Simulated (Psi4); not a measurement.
# Si2H5 (SMILES [SiH2][SiH3]): U-wB97X-D/def2-TZVPD (sweep point 4)

What is the vertical doublet–quartet gap of Si2H5 at U-wB97X-D/def2-TZVPD (sweep point 4)? 

Program for the calculation: Psi4 1.11.

### 1 The system as given

The species is Si2H5 (7 atoms), meant as a doublet with charge 0. As SMILES, `[SiH2][SiH3]`. The coordinates come from a PBE0-D4/def2-TZVP relaxation.

Bond lengths: Si1–Si2 2.324 Å, Si1–H3 1.489 Å, Si1–H4 1.488 Å, Si2–H5 1.487 Å, Si2–H6 1.490 Å, Si2–H7 1.487 Å. Angles: Si1–Si2–H5 109.0°, Si1–Si2–H6 112.7°, Si1–Si2–H7 109.0°, Si2–Si1–H3 114.5°, Si2–Si1–H4 114.5°, H5–Si2–H6 108.5°, H5–Si2–H7 109.1°, H6–Si2–H7 108.5°, H3–Si1–H4 109.9°.

### 2 The energy at U-wB97X-D/def2-TZVPD (sweep point 4)

h5si2.in

```
memory 1600 MB

molecule {
  0 2
  Si    -0.209600    -1.361200    -0.191100
  Si     0.357900     0.889200    -0.062000
  H     -0.002600    -2.123900     1.070300
  H     -1.573600    -1.624600    -0.725600
  H      0.210000     1.502800    -1.408000
  H     -0.495800     1.643100     0.898600
  H      1.774900     1.006800     0.372200
  units angstrom
  symmetry c1
}

set globals {
  basis def2-TZVPD
  reference uks
  puream true
  scf_type pk
  dft_radial_points 99
  dft_spherical_points 590
  maxiter 150
}

energy_value, wavefunction = energy('wb97x-d', return_wfn=True)
```

Run with:

```bash
$ psi4 -n 1 h5si2.in h5si2.out
```

h5si2.out, cut to the lines that bear on the results:

```text
[...]
  Running in c1 symmetry.
[...]
  Nuclear repulsion =   82.797384022765954
[...]
  Multiplicity = 2
[...]
  Nalpha       = 17
  Nbeta        = 16
[...]
    Number of basis functions: 131
[...]
   @UKS iter   1:  -581.90115285697073   -5.78193e-01   2.70779e-03 ADIIS/DIIS
[...]
   @UKS iter   8:  -581.94058976442443   -7.84204e-08   3.73764e-07 DIIS
[...]
   @S^2 Observed:                7.532891256E-01
[...]
    Orbital Energies [Eh]
    ---------------------
    Alpha Occupied:
       1A    -66.268578     2A    -66.262796     3A     -5.396076
       4A     -5.391228     5A     -3.744280     6A     -3.738151
       7A     -3.738056     8A     -3.735142     9A     -3.734598
      10A     -3.734521    11A     -0.665911    12A     -0.593990
      13A     -0.453176    14A     -0.441693    15A     -0.426097
      16A     -0.389963    17A     -0.290542
    Alpha Virtual:
      18A      0.055307    19A      0.062143    20A      0.066990
      21A      0.085386    22A      0.093867    23A      0.096004
      24A      0.117891    25A      0.123970    26A      0.140055
[...]
  @UKS Final Energy:  -581.94058976442443
   => Energetics <=
    Nuclear Repulsion Energy =             82.7973840227659537
    One-Electron Energy =                -970.2717280067802221
    Two-Electron Energy =                 336.9707511968303493
    DFT Exchange-Correlation Energy =     -31.4350972961263508
    Empirical Dispersion Energy =          -0.0018996811141484
    VV10 Nonlocal Energy =                  0.0000000000000000
    Total Energy =                       -581.9405897644244305
[...]
 Multipole Moments:
 ------------------------------------------------------------------------------------
     Multipole            Electronic (a.u.)      Nuclear  (a.u.)        Total (a.u.)
 ------------------------------------------------------------------------------------
 L = 1.  Multiply by 2.5417464519 to convert [e a0] to [Debye]
 Dipole X            :          0.3876612           -0.3934292           -0.0057680
 Dipole Y            :         -1.3379550            1.3612984            0.0233433
 Dipole Z            :         -0.7103559            0.7220243            0.0116684
 Magnitude           :                                                    0.0267270
[...]
```

Wall time 25 s (1 thread of AMD EPYC 9R45 (Zen 5), shared host); peak memory 1.2 GiB.

### 3 The quartet

h5si2.in

```
memory 1600 MB

molecule {
  0 4
  Si    -0.209600    -1.361200    -0.191100
  Si     0.357900     0.889200    -0.062000
  H     -0.002600    -2.123900     1.070300
  H     -1.573600    -1.624600    -0.725600
  H      0.210000     1.502800    -1.408000
  H     -0.495800     1.643100     0.898600
  H      1.774900     1.006800     0.372200
  units angstrom
  symmetry c1
}

set reference uks
set puream true
set scf_type pk
set dft_radial_points 99
set dft_spherical_points 590
set maxiter 150

energy("wb97x-d/def2-TZVPD")
print_variables()
```

Run with:

```bash
$ psi4 -n 1 h5si2.in h5si2.out
```

h5si2.out, cut to the lines that bear on the results:

```text
[...]
  Running in c1 symmetry.
[...]
  Nuclear repulsion =   82.797384022765954
[...]
  Multiplicity = 4
[...]
  Nalpha       = 18
  Nbeta        = 15
[...]
    Number of basis functions: 131
[...]
   @UKS iter   1:  -581.66369043740826   -3.40731e-01   2.49642e-03 ADIIS/DIIS
[...]
   @UKS iter  10:  -581.70237854012180   -1.10161e-07   3.89899e-07 DIIS
[...]
   @S^2 Observed:                3.754884613E+00
[...]
    Orbital Energies [Eh]
    ---------------------
    Alpha Occupied:
       1A    -66.310007     2A    -66.299849     3A     -5.432152
       4A     -5.422874     5A     -3.780745     6A     -3.778936
       7A     -3.772561     8A     -3.771819     9A     -3.765188
      10A     -3.763933    11A     -0.704454    12A     -0.614878
      13A     -0.476173    14A     -0.457936    15A     -0.445928
      16A     -0.443738    17A     -0.312168    18A     -0.146633
    Alpha Virtual:
      19A      0.042867    20A      0.057601    21A      0.068143
      22A      0.084287    23A      0.089552    24A      0.107781
      25A      0.112053    26A      0.137413    27A      0.139209
[...]
  @UKS Final Energy:  -581.70237854012180
   => Energetics <=
    Nuclear Repulsion Energy =             82.7973840227659537
    One-Electron Energy =                -969.1938854044806249
    Two-Electron Energy =                 336.1091815559533984
    DFT Exchange-Correlation Energy =     -31.4131590332464619
    Empirical Dispersion Energy =          -0.0018996811141484
    VV10 Nonlocal Energy =                  0.0000000000000000
    Total Energy =                       -581.7023785401217992
[...]
 Multipole Moments:
 ------------------------------------------------------------------------------------
     Multipole            Electronic (a.u.)      Nuclear  (a.u.)        Total (a.u.)
 ------------------------------------------------------------------------------------
 L = 1.  Multiply by 2.5417464519 to convert [e a0] to [Debye]
 Dipole X            :          0.3601243           -0.3934292           -0.0333048
 Dipole Y            :         -1.4038189            1.3612984           -0.0425206
 Dipole Z            :         -0.7058637            0.7220243            0.0161606
 Magnitude           :                                                    0.0563771
[...]
```

Run time: 30 s. Hardware: 1 thread of AMD EPYC 9R45 (Zen 5), shared host; peak memory 1.2 GiB.

### 4 Outcome

At U-wB97X-D/def2-TZVPD (sweep point 4):

```
                                        quantity          value
                           doublet: total energy  -581.94059 Eh
                          doublet: dipole moment         0.07 D
     doublet: HOMO energy (highest over α and β)       -7.91 eV
      doublet: LUMO energy (lowest over α and β)       -1.37 eV
                      doublet: dispersion energy   -4.99 kJ/mol
                                   doublet: ⟨S²⟩          0.753
                           quartet: total energy  -581.70238 Eh
                          quartet: dipole moment         0.14 D
     quartet: HOMO energy (highest over α and β)       -3.99 eV
                      quartet: dispersion energy   -4.99 kJ/mol
                                   quartet: ⟨S²⟩          3.755
vertical energy of the quartet above the doublet       6.482 eV
```

At this shape the quartet lies 6.48 eV (149 kcal/mol) above the doublet.
